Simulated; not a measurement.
A nudged elastic band was laid between two geometries of H + H4Si (6 atoms, charge 0, multiplicity 2).

Method: UKS BHLYP-D4/def2-SVP.

* movable images: 7
* climbing image: yes
* spring: 5.0 eV/Å²
* optimiser: quadratic models (default)
* start path: through a guess of the saddle point
* force threshold: 0.03 eV/Å
* iteration limit: 60
* end points: relaxed

Initial state:

```xyz
6
Properties=species:S:1:pos:R:3
Si 0.000 0.000 -0.192
H 0.000 0.000 1.289
H 1.395 0.000 -0.688
H -0.697 1.208 -0.689
H -0.697 -1.208 -0.689
H 0.000 0.000 3.890
```

Final state:

```xyz
6
Properties=species:S:1:pos:R:3
Si 0.001 0.000 -0.569
H 0.000 0.000 2.897
H 1.412 0.000 -1.020
H -0.705 1.222 -1.019
H -0.705 -1.222 -1.019
H 0.000 0.000 3.651
```

**Question.** Which bonds break or form, and what moves?

**Answer.** Bonds broken: Si1–H2. Bonds formed: H2–H6. H + H4Si becomes H2 + H3Si.

**Question.** What energy profile does the band end with?

**Answer.** It converged. The highest image is number 3 of 0 to 8, 3.0 kcal/mol above the first end and 14.3 kcal/mol above the last; the last end lies 11.3 kcal/mol below the first. A vibrational analysis at the climbing image gives one clearly imaginary mode, 1011i cm⁻¹: a first-order saddle point.

```json
{"image": "0", "path coordinate (Å)": "0.00", "energy (kcal/mol)": "0.0", "Si1–H2 (Å)": "1.48", "H2–H6 (Å)": "2.60"}
{"image": "1", "path coordinate (Å)": "0.41", "energy (kcal/mol)": "0.2", "Si1–H2 (Å)": "1.48", "H2–H6 (Å)": "2.15"}
{"image": "2", "path coordinate (Å)": "0.83", "energy (kcal/mol)": "1.2", "Si1–H2 (Å)": "1.49", "H2–H6 (Å)": "1.69"}
{"image": "3", "path coordinate (Å)": "1.24", "energy (kcal/mol)": "3.0", "Si1–H2 (Å)": "1.59", "H2–H6 (Å)": "1.17"}
{"image": "4", "path coordinate (Å)": "1.65", "energy (kcal/mol)": "-4.8", "Si1–H2 (Å)": "2.08", "H2–H6 (Å)": "0.80"}
{"image": "5", "path coordinate (Å)": "2.05", "energy (kcal/mol)": "-8.6", "Si1–H2 (Å)": "2.44", "H2–H6 (Å)": "0.76"}
{"image": "6", "path coordinate (Å)": "2.45", "energy (kcal/mol)": "-10.4", "Si1–H2 (Å)": "2.78", "H2–H6 (Å)": "0.76"}
{"image": "7", "path coordinate (Å)": "2.85", "energy (kcal/mol)": "-11.1", "Si1–H2 (Å)": "3.12", "H2–H6 (Å)": "0.75"}
{"image": "8", "path coordinate (Å)": "3.26", "energy (kcal/mol)": "-11.3", "Si1–H2 (Å)": "3.47", "H2–H6 (Å)": "0.75"}
```

**Question.** What is the geometry of the highest image?

**Answer.** 
```xyz
6
Properties=species:S:1:pos:R:3:forces:R:3
Si 0.000 0.000 0.000 0.00 0.00 0.00
H -0.001 0.000 1.588 0.00 0.00 -0.02
H 1.402 0.000 -0.476 0.00 0.00 0.00
H -0.701 1.214 -0.477 0.00 0.00 0.00
H -0.701 -1.214 -0.477 0.00 0.00 0.00
H 0.001 0.000 2.763 0.00 0.00 0.00
```

**Question.** What are the harmonic wavenumbers there?

**Answer.** 1011i, 302, 302, 912, 972, 972, 1012, 1012, 1213, 2292, 2304, 2304 cm⁻¹.

The band took 6 iterations and of the order of 40 core-seconds.

The run took 38 s on 1 thread of Intel(R) Xeon(R) Platinum 8488C (Sapphire Rapids), with other jobs on the host, peak memory 0.13 GiB.
